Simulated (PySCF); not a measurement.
Compound: C5H8O.
Z-matrix (Å and degrees, PBE0-D3(BJ)/def2-SVP geometry), rows numbered from 1:
```
C 
C   1  1.4901
C   2  1.3510  1  127.85
C   3  1.5018  2  122.39  1   179.83
C   3  1.4802  2  121.98  1     0.63
O   5  1.2089  3  126.50  2    -6.29
H   1  1.0990  2  110.87  3  -159.30
H   1  1.1041  2  110.32  3    81.81
H   1  1.0977  2  112.19  3   -35.57
H   2  1.0977  1  116.06  3  -179.52
H   4  1.1028  3  111.39  2  -120.15
H   4  1.1028  3  111.44  2   120.84
H   4  1.0985  3  111.46  2     0.33
H   5  1.1227  3  113.71  2   173.86
```

Level: wB97X-D/def2-SVPD in PySCF, non-relativistic, on one gas-phase PBE0-D3(BJ)/def2-SVP geometry that isn't relaxed in the solvent. The solvent is an IEF-PCM continuum (van der Waals radii × 1.2), and excitations are vertical TDDFT with non-equilibrium linear response and a frozen core. Specific hydrogen bonds and non-electrostatic terms are outside this model.

```json
{"run": "gas", "E − E(gas) (kcal/mol)": "0.00", "HOMO (eV)": "-9.21", "HOMO–LUMO gap (eV)": "9.28", "dipole (D)": "2.79", "lowest singlet (eV)": "3.66", "static polarisability (au)": "66.1"}
{"run": "P", "E − E(gas) (kcal/mol)": "-4.59", "HOMO (eV)": "-9.15", "HOMO–LUMO gap (eV)": "9.24", "dipole (D)": "3.73", "lowest singlet (eV)": "3.79", "static polarisability (au)": "89.2"}
{"run": "Q", "E − E(gas) (kcal/mol)": "-1.79", "HOMO (eV)": "-9.19", "HOMO–LUMO gap (eV)": "9.28", "dipole (D)": "3.14", "lowest singlet (eV)": "3.71", "static polarisability (au)": "74.3"}
```

Task: The runs were made in cyclohexane and methanol. Which run belongs to which solvent?

Result: P = methanol, Q = cyclohexane. The dielectric constants are 2.017 (cyclohexane), 32.61 (methanol), and the energy falls further as ε rises. The optical constants n² used for the excitations are 2.04, 1.77 in the same order. In this model the ground state sees the solvent through ε alone.

Task: How constant is the ratio of the lowering to (ε − 1)/(2ε + 1)?

Result: 
| solvent | (ε − 1)/(2ε + 1) | E − E(gas) (kcal/mol) | ratio (kcal/mol) | polarisation term (kcal/mol) |
| --- | --- | --- | --- | --- |
| cyclohexane | 0.202 | -1.79 | -8.9 | -1.94 |
| methanol | 0.477 | -4.59 | -9.6 | -5.63 |

The ratio changes by +8.2 % in size from cyclohexane to methanol. The polarisation term is half the interaction of the solute with the induced surface charges.

wB97X-D is run here without its empirical dispersion term; that term would change no orbital, density or response property at a fixed geometry.

Run times: 3 timed runs behind this (TDDFT wB97X-D/def2-SVPD; inputs of 14 atoms) needed 28 to 34 s of wall time each, on one thread (processor not recorded).
